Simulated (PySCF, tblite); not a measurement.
# CH4S: protonation, NMR shifts

Aim: compute the protonation, NMR shifts of CH4S (`CS`).

Programs: tblite 0.8.0 and PySCF 2.14.0, with routines of our own; each step states its level. All values are computed. Atoms count from 0.

### 1 The starting structure

6 atoms, charge 0, multiplicity 1; geometry from: start built from the parent or by distance geometry.

### 2 Geometry optimisation with GFN2-xTB

What the job is given:

```
{"job": {"kind": "relax", "xc": "GFN2-xTB", "basis": "xTB"}, "charge": 0, "multiplicity": 1}
C     -0.547300     0.014900    -0.005500
S      1.099700     0.749600    -0.125900
H     -0.561800    -0.529800     0.980400
H     -1.297000     0.853100    -0.075600
H     -0.656800    -0.710500    -0.831800
H      1.969400    -0.373300     0.015200
```

Run with:

```console
> OMP_NUM_THREADS=1 python redox_run.py task.json out
```

The driver reads the jobs from task.json and runs them one after another.

The log of the run:

```text
step      E/eV     max force
  0    -201.48105    1.545
  1    -201.57930    1.102
  2    -201.64369    0.815
  3    -201.65813    0.547
  4    -201.67920    0.219
  5    -201.68054    0.133
  6    -201.68316    0.113
  7    -201.68400    0.114
  8    -201.68485    0.072
  9    -201.68505    0.049
 10    -201.68522    0.044
 11    -201.68538    0.064
 12    -201.68558    0.061
 13    -201.68571    0.033
 14    -201.68578    0.024
 15    -201.68580    0.016
 16    -201.68581    0.016
 17    -201.68583    0.011
 18    -201.68583    0.007
```

Along the way:

```csv
step,energy from step 0 (eV),largest force (eV/Å)
0,0.0000,1.5454
1,-0.0982,1.1017
2,-0.1626,0.8148
3,-0.1771,0.5469
4,-0.1981,0.2188
5,-0.1995,0.1327
6,-0.2021,0.1126
7,-0.2029,0.1136
8,-0.2038,0.0724
9,-0.2040,0.0485
10,-0.2042,0.0440
11,-0.2043,0.0644
12,-0.2045,0.0611
13,-0.2047,0.0325
14,-0.2047,0.0242
15,-0.2047,0.0157
16,-0.2048,0.0163
17,-0.2048,0.0112
18,-0.2048,0.0073
```

Distances of close pairs at the start and the end, largest changes first:

```
 bond  before (Å)  after (Å)  change (Å)
S1–H5       1.427      1.331      -0.096
C0–H3       1.127      1.085      -0.042
C0–H2       1.126      1.086      -0.041
C0–H4       1.105      1.086      -0.019
C0–S1       1.807      1.822      +0.014
```

The final coordinates are the input of the step that follows.

### 3 Vibrational analysis with GFN2-xTB

What the job is given:

```
{"job": {"kind": "ir", "xc": "GFN2-xTB", "basis": "xTB"}, "charge": 0, "multiplicity": 1}
C     -0.503572    -0.005704     0.002214
S      1.137919     0.772199    -0.134017
H     -0.590004    -0.510575     0.959386
H     -1.229386     0.798683    -0.059644
H     -0.649000    -0.700922    -0.819076
H      1.840287    -0.349700     0.007987
```

The log of the run:

```text
mode    cm-1     km/mol
  1     232.8     29.87
  2     724.8      2.72
  3     780.6      9.26
  4     950.1      0.43
  5    1030.2     16.56
  6    1321.4      3.97
  7    1449.4      4.75
  8    1453.9      6.14
  9    2437.0    139.89
 10    3031.5      4.54
 11    3038.1      9.00
 12    3062.9      4.10
ZPE 116.712  H(298)-E 128.724  G(298)-E 53.037 kJ/mol  S 253.85 J/(mol K)
```

Which atoms move in the most intense modes:

```csv
cm⁻¹,km/mol,atoms
233,29.9,"H5 63 %, H3 12 %, H2 11 %, H4 11 %"
781,9.3,"H5 61 %, H3 12 %, C0 11 %"
1030,16.6,"H3 29 %, H5 27 %, C0 15 %, H2 13 %"
1449,4.8,"H2 44 %, H4 40 %, H3 11 %"
1454,6.1,"H3 53 %, H4 23 %, H2 19 %"
2437,139.9,H5 97 %
3032,4.5,"H4 65 %, H2 29 %"
3038,9.0,"H2 63 %, H4 27 %"
```

### 4 Relaxing the molecule at PBE0-D3(BJ)/def2-SVP

The job, as its differences from that of step 3:

```diff
@@ -1,2 +1,2 @@
-{"job": {"kind": "ir", "xc": "GFN2-xTB", "basis": "xTB"}, "charge": 0, "multiplicity": 1}
+{"job": {"xc": "PBE0", "basis": "def2-SVP", "d3": "d3bj", "grid": 1, "kind": "geom"}, "charge": 0, "multiplicity": 1}
 C     -0.503572    -0.005704     0.002214
```

The log of the run:

```text
step   0  E = -438.35295922  max force = 0.015510
step   1  E = -438.35372958  max force = 0.002571
step   2  E = -438.35375401  max force = 0.000209
step   3  E = -438.35375532  max force = 0.000060
optimisation converged
```

Wall time 4.2 s (1 thread of Arm Neoverse N1, shared host).

Relaxation path:

| step | energy from step 0 (eV) | largest force component (eV/Å) |
| --- | --- | --- |
| 0 | 0.0000 | 0.7976 |
| 1 | -0.0210 | 0.1322 |
| 2 | -0.0216 | 0.0107 |
| 3 | -0.0217 | 0.0031 |

Close pairs (by a distance rule), those that changed most:

| bond | before (Å) | after (Å) | change (Å) |
| --- | --- | --- | --- |
| S1–H5 | 1.331 | 1.350 | +0.019 |
| C0–H3 | 1.085 | 1.099 | +0.013 |
| C0–H2 | 1.086 | 1.099 | +0.013 |
| C0–H4 | 1.086 | 1.099 | +0.013 |
| C0–S1 | 1.822 | 1.812 | -0.009 |

The end geometry stands in the next job.

```
                         at the end point                  value
  point group (found at 0.08 Å tolerance)                     Cs
rotational constants (GHz, main isotopes)  101.9, 12.952, 12.413
                        dipole moment (D)                   1.58
```

### 5 Harmonic vibrations (CH4S): PBE0-D3(BJ)/def2-SVP

What the job is given:

```
{"job": {"xc": "PBE0", "basis": "def2-SVP", "d3": "d3bj", "grid": 2, "kind": "hessian"}, "charge": 0, "multiplicity": 1}
C     -0.488693    -0.006376     0.000455
S      1.140439     0.778552    -0.115802
H     -0.631309    -0.514138     0.964562
H     -1.226237     0.804505    -0.074385
H     -0.665502    -0.711172    -0.823979
H      1.874429    -0.347816     0.005610
```

The log of the run:

```text
coarse grid: 5192 points
cycle   1  E = -438.3019406359  dE = -5.686e-02  |g| = 1.776e-01  |ddm| = 2.207e+00
cycle   2  E = -438.3061342662  dE = -4.194e-03  |g| = 1.510e-01  |ddm| = 4.805e-01
cycle   3  E = -438.3125888259  dE = -6.455e-03  |g| = 2.158e-02  |ddm| = 1.985e-01
cycle   4  E = -438.3126959783  dE = -1.072e-04  |g| = 9.727e-03  |ddm| = 3.354e-02
cycle   5  E = -438.3127220791  dE = -2.610e-05  |g| = 1.801e-03  |ddm| = 1.234e-02
cycle   6  E = -438.3127229570  dE = -8.779e-07  |g| = 1.968e-04  |ddm| = 2.033e-03
final grid: 44448 points
cycle   7  E = -438.3537500502  dE = -6.088e-06  |g| = 5.338e-03  |ddm| = 1.692e-02
cycle   8  E = -438.3537461668  dE =  3.883e-06  |g| = 6.515e-03  |ddm| = 1.124e-02
cycle   9  E = -438.3537575033  dE = -1.134e-05  |g| = 3.737e-04  |ddm| = 6.328e-03
cycle  10  E = -438.3537575436  dE = -4.029e-08  |g| = 4.466e-05  |ddm| = 4.654e-04
cycle  11  E = -438.3537575442  dE = -5.907e-10  |g| = 1.227e-05  |ddm| = 7.645e-05
cycle  12  E = -438.3537575442  dE = -4.684e-11  |g| = 2.067e-06  |ddm| = 1.795e-05
converged SCF energy = -438.3537575442

mode    cm-1
  1     256.7
  2     733.2
  3     804.5
  4     966.4
  5    1096.1
  6    1341.0
  7    1447.5
  8    1461.1
  9    2716.0
 10    3068.2
 11    3178.3
 12    3187.2
ZPE 121.158  H(298)-E 133.024  G(298)-E 57.612 kJ/mol  S 252.93 J/(mol K)
```

Run time: 20 s. Hardware: 1 thread of Arm Neoverse N1, shared host; peak memory 0.69 GiB.

Zero-point energy 121.16 kJ/mol (xTB gave 116.71).

### 6 Single point (CH4S): wB97X-D3(BJ)/def2-TZVP

Geometry: PBE0-D3(BJ)/def2-SVP.

What the job is given:

```
{"job": {"kind": "sp", "xc": "wB97X", "basis": "def2-TZVP", "d3": "d3bj", "grid": 2}, "charge": 0, "multiplicity": 1}
C     -0.488693    -0.006376     0.000455
S      1.140439     0.778552    -0.115802
H     -0.631309    -0.514138     0.964562
H     -1.226237     0.804505    -0.074385
H     -0.665502    -0.711172    -0.823979
H      1.874429    -0.347816     0.005610
```

The log of the run:

```text
coarse grid: 5192 points
cycle   1  E = -438.7506980415  dE = -4.918e-02  |g| = 2.033e-01  |ddm| = 1.591e+00
cycle   2  E = -438.7629368698  dE = -1.224e-02  |g| = 1.187e-01  |ddm| = 2.713e-01
cycle   3  E = -438.7662799675  dE = -3.343e-03  |g| = 2.491e-02  |ddm| = 9.306e-02
cycle   4  E = -438.7664575538  dE = -1.776e-04  |g| = 8.150e-03  |ddm| = 2.057e-02
cycle   5  E = -438.7664829177  dE = -2.536e-05  |g| = 2.646e-03  |ddm| = 8.966e-03
cycle   6  E = -438.7664856924  dE = -2.775e-06  |g| = 5.939e-04  |ddm| = 3.041e-03
final grid: 44448 points
cycle   7  E = -438.7667520049  dE = -1.362e-05  |g| = 2.344e-03  |ddm| = 1.264e-02
cycle   8  E = -438.7667526280  dE = -6.231e-07  |g| = 1.836e-03  |ddm| = 2.356e-03
cycle   9  E = -438.7667533378  dE = -7.099e-07  |g| = 1.280e-04  |ddm| = 1.080e-03
cycle  10  E = -438.7667533465  dE = -8.645e-09  |g| = 6.437e-05  |ddm| = 2.504e-04
converged SCF energy = -438.7667533465
```

Run time: 2 s. Hardware: 1 thread of Arm Neoverse N1, shared host.

### 7 Relaxing the molecule with GFN2-xTB

This step treats CH₅S+, `C[SH2+]`.

What the job is given:

```
{"job": {"kind": "relax", "xc": "GFN2-xTB", "basis": "xTB"}, "charge": 1, "multiplicity": 1}
C     -0.472400    -0.012500    -0.004800
S      1.129700     0.787200    -0.138800
H     -0.613900    -0.521800     0.967800
H     -1.228700     0.819100    -0.095000
H     -0.668700    -0.715000    -0.812600
H      1.863400    -0.349500    -0.003200
H      1.597500     2.078400    -0.273400
```

The log of the run:

```text
step      E/eV     max force
  0    -200.75718    2.615
  1    -200.88371    0.973
  2    -200.96170    1.098
  3    -201.10477    2.236
  4    -201.46646    3.993
  5    -201.62050    3.588
  6    -201.87670    2.310
  7    -202.21912    2.067
  8    -202.34316    2.041
  9    -202.48784    1.114
 10    -202.55392    0.748
 11    -202.58276    0.708
 12    -202.65575    0.746
 13    -202.67734    0.577
 14    -202.70370    0.409
 15    -202.71232    0.266
 16    -202.71724    0.226
 17    -202.72320    0.222
 18    -202.72635    0.233
 19    -202.72834    0.167
 20    -202.72925    0.082
 21    -202.72963    0.052
 22    -202.72989    0.069
 23    -202.73032    0.106
 24    -202.73120    0.154
 25    -202.73284    0.186
 26    -202.73524    0.189
 27    -202.73771    0.155
 28    -202.73999    0.156
 29    -202.74233    0.174
 30    -202.74492    0.220
 31    -202.74733    0.172
 32    -202.74889    0.128
 33    -202.74999    0.102
 34    -202.75097    0.098
 35    -202.75220    0.122
 36    -202.75329    0.088
 37    -202.75374    0.069
 38    -202.75383    0.050
 39    -202.75403    0.035
 40    -202.75410    0.034
 41    -202.75430    0.046
 42    -202.75441    0.037
 43    -202.75448    0.017
 44    -202.75449    0.004
```

Step by step: (not every step is listed)

```
step  energy from step 0 (eV)  largest force (eV/Å)
   0                   0.0000                2.6145
   1                  -0.1265                0.9729
   2                  -0.2045                1.0979
   3                  -0.3476                2.2364
   4                  -0.7093                3.9929
   5                  -0.8633                3.5882
   6                  -1.1195                2.3101
   7                  -1.4619                2.0668
   8                  -1.5860                2.0408
  11                  -1.8256                0.7075
  14                  -1.9465                0.4086
  17                  -1.9660                0.2225
  20                  -1.9721                0.0822
  23                  -1.9731                0.1058
  26                  -1.9781                0.1886
  29                  -1.9852                0.1739
  32                  -1.9917                0.1285
  35                  -1.9950                0.1217
  38                  -1.9966                0.0496
  39                  -1.9968                0.0350
  40                  -1.9969                0.0345
  41                  -1.9971                0.0457
  42                  -1.9972                0.0374
  43                  -1.9973                0.0171
  44                  -1.9973                0.0037
```

Close pairs (by a distance rule), those that changed most:

| bond | before (Å) | after (Å) | change (Å) |
| --- | --- | --- | --- |
| C0–H3 | 1.128 | 1.088 | -0.040 |
| C0–S1 | 1.796 | 1.823 | +0.027 |
| S1–H6 | 1.380 | 1.355 | -0.025 |
| C0–H2 | 1.107 | 1.085 | -0.022 |
| S1–H5 | 1.360 | 1.355 | -0.005 |
| C0–H4 | 1.088 | 1.088 | -0.000 |

The final coordinates are the input of the step that follows.

### 8 Infrared spectrum with GFN2-xTB

What the job is given:

```
{"job": {"kind": "ir", "xc": "GFN2-xTB", "basis": "xTB"}, "charge": 1, "multiplicity": 1}
C     -0.463288     0.074946    -0.060351
S      1.134961     0.716645    -0.657645
H     -0.432946    -0.134842     1.004112
H     -1.223808     0.821348    -0.279229
H     -0.687727    -0.830422    -0.620369
H      1.937445    -0.198596    -0.062013
H      1.342222     1.636820     0.315374
```

The log of the run:

```text
mode    cm-1     km/mol
  1     221.4     22.43
  2     694.9      2.77
  3     719.0      0.41
  4     763.0     14.95
  5     987.9     10.39
  6    1005.5     17.61
  7    1087.5      1.12
  8    1325.0      5.11
  9    1390.9     24.87
 10    1407.2     30.25
 11    2273.5     29.81
 12    2283.9     35.71
 13    3045.6     16.13
 14    3050.1     16.02
 15    3067.2     11.13
ZPE 139.501  H(298)-E 151.947  G(298)-E 75.079 kJ/mol  S 257.82 J/(mol K)
```

The strongest bands and the atoms that carry them (share of the mass-weighted mode):

| cm⁻¹ | km/mol | atoms |
| --- | --- | --- |
| 221 | 22.4 | H5 23 %, H6 23 %, H3 18 %, H4 18 % |
| 1006 | 17.6 | H4 28 %, H3 28 %, C0 16 %, H6 11 % |
| 1391 | 24.9 | H2 52 %, H4 21 %, H3 21 % |
| 1407 | 30.2 | H3 42 %, H4 42 %, H2 11 % |
| 2274 | 29.8 | H6 49 %, H5 49 % |
| 2284 | 35.7 | H5 48 %, H6 48 % |
| 3046 | 16.1 | H4 51 %, H3 30 %, H2 16 % |
| 3050 | 16.0 | H3 55 %, H4 35 % |

### 9 Geometry optimisation at PBE0-D3(BJ)/def2-SVP

This step treats CH₅S+, `C[SH2+]`.

The job, as its differences from that of step 8:

```diff
@@ -1,2 +1,2 @@
-{"job": {"kind": "ir", "xc": "GFN2-xTB", "basis": "xTB"}, "charge": 1, "multiplicity": 1}
+{"job": {"xc": "PBE0", "basis": "def2-SVP", "d3": "d3bj", "grid": 1, "kind": "geom"}, "charge": 1, "multiplicity": 1}
 C     -0.463288     0.074946    -0.060351
```

The log of the run:

```text
step   0  E = -438.65770039  max force = 0.008012
step   1  E = -438.65858699  max force = 0.001461
step   2  E = -438.65860156  max force = 0.000446
optimisation converged
```

Wall time 3.8 s (1 thread of Arm Neoverse N1, shared host).

Step by step:

| step | energy from step 0 (eV) | largest force component (eV/Å) |
| --- | --- | --- |
| 0 | 0.0000 | 0.4120 |
| 1 | -0.0241 | 0.0751 |
| 2 | -0.0245 | 0.0229 |

Close pairs (by a distance rule), those that changed most:

| bond | before (Å) | after (Å) | change (Å) |
| --- | --- | --- | --- |
| C0–H3 | 1.088 | 1.099 | +0.011 |
| C0–H2 | 1.085 | 1.097 | +0.011 |
| C0–H4 | 1.088 | 1.099 | +0.011 |
| C0–S1 | 1.823 | 1.814 | -0.009 |
| S1–H5 | 1.355 | 1.360 | +0.005 |
| S1–H6 | 1.355 | 1.360 | +0.005 |

The end geometry stands in the next job.

```csv
at the end point,value
point group (found at 0.08 Å tolerance),Cs
"rotational constants (GHz, main isotopes)","74.559, 12.306, 12.159"
```

### 10 Harmonic vibrations (CH5S+): PBE0-D3(BJ)/def2-SVP

What the job is given:

```
{"job": {"xc": "PBE0", "basis": "def2-SVP", "d3": "d3bj", "grid": 2, "kind": "hessian"}, "charge": 1, "multiplicity": 1}
C     -0.481329     0.072395    -0.047335
S      1.118077     0.697267    -0.632221
H     -0.456120    -0.138103     1.028528
H     -1.219059     0.848826    -0.294223
H     -0.686289    -0.833147    -0.635571
H      1.962719    -0.214623    -0.079980
H      1.371122     1.654918     0.299797
```

The log of the run:

```text
coarse grid: 5816 points
cycle   1  E = -438.5996609627  dE =  2.983e-01  |g| = 2.304e-01  |ddm| = 2.303e+00
cycle   2  E = -438.6085714076  dE = -8.910e-03  |g| = 1.766e-01  |ddm| = 5.971e-01
cycle   3  E = -438.6173157385  dE = -8.744e-03  |g| = 3.430e-02  |ddm| = 2.393e-01
cycle   4  E = -438.6176024223  dE = -2.867e-04  |g| = 1.053e-02  |ddm| = 3.616e-02
cycle   5  E = -438.6176310467  dE = -2.862e-05  |g| = 1.670e-03  |ddm| = 9.914e-03
cycle   6  E = -438.6176318854  dE = -8.387e-07  |g| = 3.889e-04  |ddm| = 2.289e-03
final grid: 49816 points
cycle   7  E = -438.6586051746  dE = -7.835e-06  |g| = 5.389e-03  |ddm| = 1.866e-02
cycle   8  E = -438.6586027046  dE =  2.470e-06  |g| = 6.163e-03  |ddm| = 1.087e-02
cycle   9  E = -438.6586128263  dE = -1.012e-05  |g| = 3.531e-04  |ddm| = 5.870e-03
cycle  10  E = -438.6586128635  dE = -3.716e-08  |g| = 4.813e-05  |ddm| = 4.186e-04
cycle  11  E = -438.6586128641  dE = -6.551e-10  |g| = 1.034e-05  |ddm| = 6.353e-05
cycle  12  E = -438.6586128641  dE = -3.268e-11  |g| = 1.421e-06  |ddm| = 1.429e-05
converged SCF energy = -438.6586128641

mode    cm-1
  1     248.7
  2     672.0
  3     749.5
  4     780.0
  5    1046.7
  6    1103.8
  7    1183.3
  8    1345.8
  9    1432.4
 10    1434.0
 11    2647.5
 12    2668.3
 13    3084.3
 14    3215.2
 15    3238.6
ZPE 148.636  H(298)-E 160.880  G(298)-E 84.395 kJ/mol  S 256.53 J/(mol K)
```

Run time: 28 s. Hardware: 1 thread of Arm Neoverse N1, shared host; peak memory 0.85 GiB.

Zero-point energy 148.64 kJ/mol (xTB gave 139.50).

### 11 Single point (CH₅S+): wB97X-D3(BJ)/def2-TZVP

Geometry: PBE0-D3(BJ)/def2-SVP.

The job, as its differences from that of step 10:

```diff
@@ -1,2 +1,2 @@
-{"job": {"xc": "PBE0", "basis": "def2-SVP", "d3": "d3bj", "grid": 2, "kind": "hessian"}, "charge": 1, "multiplicity": 1}
+{"job": {"kind": "sp", "xc": "wB97X", "basis": "def2-TZVP", "d3": "d3bj", "grid": 2}, "charge": 1, "multiplicity": 1}
 C     -0.481329     0.072395    -0.047335
```

The log of the run:

```text
coarse grid: 5816 points
cycle   1  E = -439.0380297956  dE =  3.492e-01  |g| = 3.210e-01  |ddm| = 1.677e+00
cycle   2  E = -439.0703357554  dE = -3.231e-02  |g| = 1.596e-01  |ddm| = 4.038e-01
cycle   3  E = -439.0753585122  dE = -5.023e-03  |g| = 2.309e-02  |ddm| = 1.251e-01
cycle   4  E = -439.0755354597  dE = -1.769e-04  |g| = 8.513e-03  |ddm| = 3.142e-02
cycle   5  E = -439.0755566986  dE = -2.124e-05  |g| = 2.674e-03  |ddm| = 7.818e-03
cycle   6  E = -439.0755592633  dE = -2.565e-06  |g| = 8.421e-04  |ddm| = 2.554e-03
final grid: 49816 points
cycle   7  E = -439.0756126783  dE = -1.574e-05  |g| = 2.739e-03  |ddm| = 1.248e-02
cycle   8  E = -439.0756135568  dE = -8.785e-07  |g| = 2.003e-03  |ddm| = 2.665e-03
cycle   9  E = -439.0756143377  dE = -7.808e-07  |g| = 1.273e-04  |ddm| = 1.206e-03
cycle  10  E = -439.0756143451  dE = -7.460e-09  |g| = 6.811e-05  |ddm| = 2.194e-04
converged SCF energy = -439.0756143451
```

Wall time 2.1 s (1 thread of Arm Neoverse N1, shared host).

### 12 Single point (CH₄S): wB97X-D3(BJ)/def2-TZVP in ethanol

Geometry: PBE0-D3(BJ)/def2-SVP.

What the job is given:

```
{"job": {"kind": "sp", "xc": "wB97X", "basis": "def2-TZVP", "d3": "d3bj", "grid": 2, "solvent": "ethanol"}, "charge": 0, "multiplicity": 1}
C     -0.488693    -0.006376     0.000455
S      1.140439     0.778552    -0.115802
H     -0.631309    -0.514138     0.964562
H     -1.226237     0.804505    -0.074385
H     -0.665502    -0.711172    -0.823979
H      1.874429    -0.347816     0.005610
```

The log of the run:

```text
final grid: 44448 points
cycle   1  E = -438.7713605219  dE = -5.477e-04  |g| = 1.121e-02  |ddm| = 6.810e-02
cycle   2  E = -438.7714251747  dE = -6.465e-05  |g| = 5.547e-03  |ddm| = 3.185e-02
cycle   3  E = -438.7714356352  dE = -1.046e-05  |g| = 2.076e-03  |ddm| = 9.461e-03
cycle   4  E = -438.7714385814  dE = -2.946e-06  |g| = 5.624e-04  |ddm| = 8.237e-03
cycle   5  E = -438.7714387476  dE = -1.662e-07  |g| = 1.693e-04  |ddm| = 1.898e-03
cycle   6  E = -438.7714387576  dE = -9.936e-09  |g| = 3.133e-05  |ddm| = 3.140e-04
converged SCF energy = -438.7714387576
```

Wall time 1.8 s (1 thread of Arm Neoverse N1, shared host).

### 13 Single point (CH₅S+): wB97X-D3(BJ)/def2-TZVP in ethanol

Geometry: PBE0-D3(BJ)/def2-SVP.

What the job is given:

```
{"job": {"kind": "sp", "xc": "wB97X", "basis": "def2-TZVP", "d3": "d3bj", "grid": 2, "solvent": "ethanol"}, "charge": 1, "multiplicity": 1}
C     -0.481329     0.072395    -0.047335
S      1.118077     0.697267    -0.632221
H     -0.456120    -0.138103     1.028528
H     -1.219059     0.848826    -0.294223
H     -0.686289    -0.833147    -0.635571
H      1.962719    -0.214623    -0.079980
H      1.371122     1.654918     0.299797
```

The log of the run:

```text
final grid: 49816 points
cycle   1  E = -439.1812722299  dE = -7.373e-04  |g| = 1.141e-02  |ddm| = 7.883e-02
cycle   2  E = -439.1813294588  dE = -5.723e-05  |g| = 3.686e-03  |ddm| = 2.217e-02
cycle   3  E = -439.1813358030  dE = -6.344e-06  |g| = 1.257e-03  |ddm| = 6.151e-03
cycle   4  E = -439.1813369781  dE = -1.175e-06  |g| = 4.591e-04  |ddm| = 3.759e-03
cycle   5  E = -439.1813370428  dE = -6.465e-08  |g| = 7.963e-05  |ddm| = 5.110e-04
cycle   6  E = -439.1813370470  dE = -4.169e-09  |g| = 3.417e-05  |ddm| = 2.168e-04
converged SCF energy = -439.1813370470
```

Wall time 2.2 s (1 thread of Arm Neoverse N1, shared host).

### 14 Protonation: wB97X-D3(BJ)/def2-TZVP

This step combines the energies above: geometries from PBE0-D3(BJ)/def2-SVP, zero-point and thermal terms from PBE0-D3(BJ)/def2-SVP.

What the job is given:

```
{"job": {"kind": "pa", "geom": {"xc": "PBE0", "basis": "def2-SVP", "d3": "d3bj", "grid": 1}, "hess": 1, "level": {"xc": "wB97X", "basis": "def2-TZVP", "d3": "d3bj", "solvents": ["ethanol"]}}, "charge": 0, "multiplicity": 1}
C     -0.488693    -0.006376     0.000455
S      1.140439     0.778552    -0.115802
H     -0.631309    -0.514138     0.964562
H     -1.226237     0.804505    -0.074385
H     -0.665502    -0.711172    -0.823979
H      1.874429    -0.347816     0.005610
```

Output (the driver's rows laid out field by field):

```text
protonation site by site, wB97X-D3(BJ)/def2-TZVP // PBE0-D3(BJ)/def2-SVP

row 1
  formula                 CH5S
  charge                  1
  multiplicity            1
  smiles                  C[SH2+]
  kept                    yes
  pieces                  1
  point_group             Cs
  atom                    1
  element                 S
  electronic              810.91
  enthalpy                789.26
  free_energy             757.84
  solution                ethanol 1023.11
  share_gas               1.0
  share_solution          ethanol 1.0
```

Run time: 66 s. Hardware: 1 thread of Arm Neoverse N1, shared host.

Energy given off on adding a proton (kJ/mol, gas phase, 298 K for the thermal columns):

```csv
site,product,electronic,enthalpy,free energy
S1,C[SH2+],810.9,789.3,757.8
```

Free energies in a continuum (kJ/mol, same sign; the bare proton is left unsolvated, so these are no solution acidities or basicities): ethanol: S1 1023.1.

(Part 1 of 2 ends here.)
